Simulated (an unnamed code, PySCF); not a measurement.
Species: 2,2-difluoropropan-1-ol, C3H6F2O, charge 0, multiplicity 1. SMILES: C(CO)(F)(F)C
Coordinates optimised at B3LYP-D3(BJ)/def2-TZVP (unnamed code):
```xyz
12

C      1.3689    -0.7877    -0.2058
C      0.3137     0.2674    -0.0122
F      0.6652     1.4108    -0.7019
F      0.2694     0.6271     1.3138
C     -1.0886    -0.0978    -0.4704
O     -1.4516    -1.3284     0.1298
H      1.0923    -1.6840     0.3452
H      2.3218    -0.4086     0.1609
H      1.4597    -1.0320    -1.2636
H     -1.7516     0.7199    -0.1735
H     -1.0794    -0.1680    -1.5636
H     -2.4058    -1.4333     0.0783
```
Charge 0, spin multiplicity 1.


Property: enthalpy of formation at 298 K (from the atomisation energy, B3LYP-D3(BJ)/def2-TZVP harmonic zero-point and thermal terms from PySCF, and the atoms' enthalpies of formation in the G2/97 table; no spin-orbit terms, and no core term in the frozen-core levels), in eV. Correlated levels leave the core frozen unless marked. UHF or UKS for open shells. Spin-orbit coupling is left out. Non-relativistic. The coupled-cluster limit lacks core correlation, which all-electron functionals hold. CBS marks a two-point X^-3 extrapolation of the correlation energy; Hartree-Fock from the larger set. [CCSD(T)-MP2]/basis is that difference in the basis named.

```csv
level,program,enthalpy of formation at 298 K (eV),minus last row
PBE-D4/def2-TZVPD,unnamed code + dftd4,-8.51,-1.28
PBE0/6-31G*,unnamed code,-7.25,-0.02
PBE0-D4/def2-TZVP,unnamed code + dftd4,-7.27,-0.04
PBE0/def2-TZVP,unnamed code,-7.10,0.13
BHLYP/def2-TZVPD,unnamed code,-4.93,2.30
TPSSh-D4/def2-TZVPD,PySCF + dftd4,-7.01,0.22
r2SCANh-D4/def2-TZVPD,unnamed code + dftd4,-6.86,0.37
M06-2X/def2-TZVPD,PySCF,-7.23,0.00
HSE06-D3(BJ)/def2-TZVPD,unnamed code + dftd3,-7.30,-0.07
LC-wPBE/def2-TZVPD,unnamed code,-7.23,0.00
wB97M-V/def2-TZVPD,unnamed code,-7.24,-0.01
MP2/aug-cc-pVDZ,unnamed code,-5.33,1.90
RI-MP2/aug-cc-pVTZ,unnamed code,-7.41,-0.18
SCS-MP2/cc-pVTZ,unnamed code,-6.49,0.74
"RI-MP2/CBS(cc-pVTZ,cc-pVQZ)+[CCSD(T)-MP2]/cc-pVTZ",unnamed code,-7.23,0.00
```
